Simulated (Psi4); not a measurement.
# CH4FSi (SMILES C[SiH]F) at UDSD-PBEP86/aug-cc-pVDZ (density fitting for correlation)

What is the vertical electron affinity of CH4FSi at UDSD-PBEP86/aug-cc-pVDZ (density fitting for correlation)? 

The calculation is run with Psi4 1.11.

1 further run of the same task is left out (set aside as unsound or not needed). Runs told in other sessions of the task aren't counted.

### 1 The structure to begin with

CH4FSi: 7 atoms, total charge 0, spin state doublet. SMILES: `C[SiH]F`. The shape is that of a PBE0-D4/def2-TZVP optimisation.

Bond lengths: C1–Si2 1.864 Å, Si2–F3 1.609 Å, C1–H4 1.091 Å, C1–H5 1.093 Å, C1–H6 1.094 Å, Si2–H7 1.494 Å. Angles: C1–Si2–F3 108.7°, C1–Si2–H7 111.7°, F3–Si2–H7 106.7°, Si2–C1–H4 111.5°, Si2–C1–H5 109.9°, Si2–C1–H6 110.0°, H4–C1–H5 108.4°, H4–C1–H6 108.5°, H5–C1–H6 108.5°.

### 2 The energy at UDSD-PBEP86/aug-cc-pVDZ (density fitting for correlation)

Contents of job.inp:

```
memory 2.2 GB

molecule geom {
  0 2
  C     -0.653500     0.389500    -0.298000
  Si     0.917400    -0.594100    -0.104100
  F      0.640700    -1.812800     0.909600
  H     -1.444900    -0.207800    -0.754100
  H     -0.470200     1.260900    -0.931700
  H     -1.000700     0.738300     0.679600
  H      2.011300     0.226000     0.498700
  symmetry c1
  no_reorient
  no_com
}

set {
  basis                aug-cc-pVDZ
  reference            uks
  puream               true
  e_convergence        1e-09
  d_convergence        1e-08
  scf_type             pk
  dft_radial_points    99
  dft_spherical_points 590
  num_frozen_docc      7
  maxiter              100
}

result, w = energy("dsd-pbep86", return_wfn=True)
```

On the command line:

```bash
$ psi4 job.inp job.out -n 1
```

job.out:

```text
[...]
  Running in c1 symmetry.
[...]
  Nuclear repulsion =  106.882451970993884
[...]
  Multiplicity = 2
[...]
  Nalpha       = 17
  Nbeta        = 16
[...]
    Number of basis functions: 109
[...]
   @UKS iter   1:  -428.95657511225016   -5.90906e-01   5.05374e-03 ADIIS/DIIS
[...]
   @UKS iter  13:  -429.10764030389424   -5.79803e-12   4.05061e-09 DIIS
[...]
   @S^2 Observed:                7.524907132E-01
[...]
    Orbital Energies [Eh]
    ---------------------
    Alpha Occupied:
       1A    -67.904462     2A    -25.734966     3A    -10.863023
       4A     -5.884489     5A     -4.078799     6A     -4.073529
       7A     -4.070907     8A     -1.453318     9A     -0.887025
      10A     -0.687738    11A     -0.594194    12A     -0.589654
      13A     -0.553945    14A     -0.525662    15A     -0.514086
      16A     -0.428547    17A     -0.297520
    Alpha Virtual:
      18A      0.022620    19A      0.037243    20A      0.040348
      21A      0.045722    22A      0.066383    23A      0.069584
      24A      0.075735    25A      0.116762    26A      0.118872
[...]
  @UKS Final Energy:  -429.10764030389424
   => Energetics <=
    Nuclear Repulsion Energy =            106.8824519709938841
    One-Electron Energy =                -806.3801417301854144
    Two-Electron Energy =                 281.2789803110563867
    DFT Exchange-Correlation Energy =     -10.8889308557591082
    Empirical Dispersion Energy =           0.0000000000000000
    VV10 Nonlocal Energy =                  0.0000000000000000
    Total Energy =                       -429.1076403038942431
  UHF NO Occupations:
  HONO-2 :   15  A 1.9998729
  HONO-1 :   16  A 1.9990279
[...]
 Multipole Moments:
 ------------------------------------------------------------------------------------
     Multipole            Electronic (a.u.)      Nuclear  (a.u.)        Total (a.u.)
 ------------------------------------------------------------------------------------
 L = 1.  Multiply by 2.5417464519 to convert [e a0] to [Debye]
 Dipole X            :        -26.2704774           26.0487408           -0.2217366
 Dipole Y            :         38.9291567          -38.3202443            0.6089124
 Dipole Z            :         -8.7318070            8.3781008           -0.3537062
 Magnitude           :                                                    0.7382747
[...]
```

It took 39 s on 1 thread of AMD EPYC 7R43 (Zen 3), shared host; peak memory 0.98 GiB.

### 3 The singlet anion

Contents of ch4fsi.xyz:

```xyz
7
CH4FSi
C     -0.653500     0.389500    -0.298000
Si     0.917400    -0.594100    -0.104100
F      0.640700    -1.812800     0.909600
H     -1.444900    -0.207800    -0.754100
H     -0.470200     1.260900    -0.931700
H     -1.000700     0.738300     0.679600
H      2.011300     0.226000     0.498700
```

Contents of job.py:

```python
import psi4

psi4.set_memory(2200000000)
psi4.set_num_threads(1)
psi4.core.set_output_file('psi4.out', False)

with open('ch4fsi.xyz') as f:
    atoms = ''.join(f.readlines()[2:])
mol = psi4.geometry('-1 1\n' + atoms + 'symmetry c1')

options = {'basis': 'aug-cc-pVDZ', 'reference': 'rks', 'puream': True, 'e_convergence': 1e-09, 'd_convergence': 1e-08, 'scf_type': 'pk', 'dft_radial_points': 99, 'dft_spherical_points': 590, 'num_frozen_docc': 7}
psi4.set_options(options)

E = psi4.energy('DSD-PBEP86')
print(f'DSD-PBEP86 energy: {E:.10f} Eh')
```

On the command line:

```bash
$ python job.py
```

psi4.out:

```text
[...]
  Running in c1 symmetry.
[...]
  Nuclear repulsion =  106.882451970993884
[...]
  Multiplicity = 1
[...]
  Nalpha       = 17
  Nbeta        = 17
[...]
    Number of basis functions: 109
[...]
   @RKS iter   1:  -428.89068696236268   -5.25018e-01   5.68104e-03 DIIS/ADIIS
[...]
   @RKS iter  13:  -429.10817790082120   -1.14824e-11   4.02034e-09 DIIS
[...]
    Orbital Energies [Eh]
    ---------------------
    Doubly Occupied:
       1A    -67.651088     2A    -25.528098     3A    -10.674099
       4A     -5.631729     5A     -3.823224     6A     -3.820625
       7A     -3.819139     8A     -1.248047     9A     -0.695934
      10A     -0.474806    11A     -0.389223    12A     -0.385682
      13A     -0.346283    14A     -0.337801    15A     -0.318760
      16A     -0.218479    17A     -0.003210
[...]
  @RKS Final Energy:  -429.10817790082120
   => Energetics <=
    Nuclear Repulsion Energy =            106.8824519709938841
    One-Electron Energy =                -813.4533155654979737
    Two-Electron Energy =                 288.4137587377379077
    DFT Exchange-Correlation Energy =     -10.9510730440550024
    Empirical Dispersion Energy =           0.0000000000000000
    VV10 Nonlocal Energy =                  0.0000000000000000
    Total Energy =                       -429.1081779008212038
[...]
 Multipole Moments:
 ------------------------------------------------------------------------------------
     Multipole            Electronic (a.u.)      Nuclear  (a.u.)        Total (a.u.)
 ------------------------------------------------------------------------------------
 L = 1.  Multiply by 2.5417464519 to convert [e a0] to [Debye]
 Dipole X            :          1.5745665           -2.7379416           -1.1633751
 Dipole Y            :         -5.0519030            5.5794419            0.5275389
 Dipole Z            :          3.1116223           -1.7976210            1.3140014
 Magnitude           :                                                    1.8325770
[...]
```

On the terminal:

```text
DSD-PBEP86 energy: -429.3600895670 Eh
```

Run time: 27 s. Hardware: 1 thread of AMD EPYC 7R43 (Zen 3), shared host; peak memory 0.98 GiB.

### 4 What came out

Level: UDSD-PBEP86/aug-cc-pVDZ (density fitting for correlation), 7 core orbitals frozen.

| quantity | value |
| --- | --- |
| doublet CH4FSi: total energy | -429.34192 Eh |
| doublet CH4FSi: HOMO energy (SCF part's orbitals) (highest over α and β) | -8.10 eV |
| doublet CH4FSi: LUMO energy (SCF part's orbitals) (lowest over α and β) | -0.24 eV |
| doublet CH4FSi: ⟨S²⟩ | 0.752 |
| singlet anion: total energy | -429.36009 Eh |
| singlet anion: HOMO energy (SCF part's orbitals) | -0.09 eV |
| singlet anion: LUMO energy (SCF part's orbitals) | 3.57 eV |
| singlet anion: HOMO–LUMO gap (to an unbound level, set by the basis) | 3.66 eV |
| vertical electron affinity (to the singlet anion) | 0.495 eV |

What this shows: At fixed nuclei the extra electron is bound by 0.49 eV (47.7 kJ/mol).
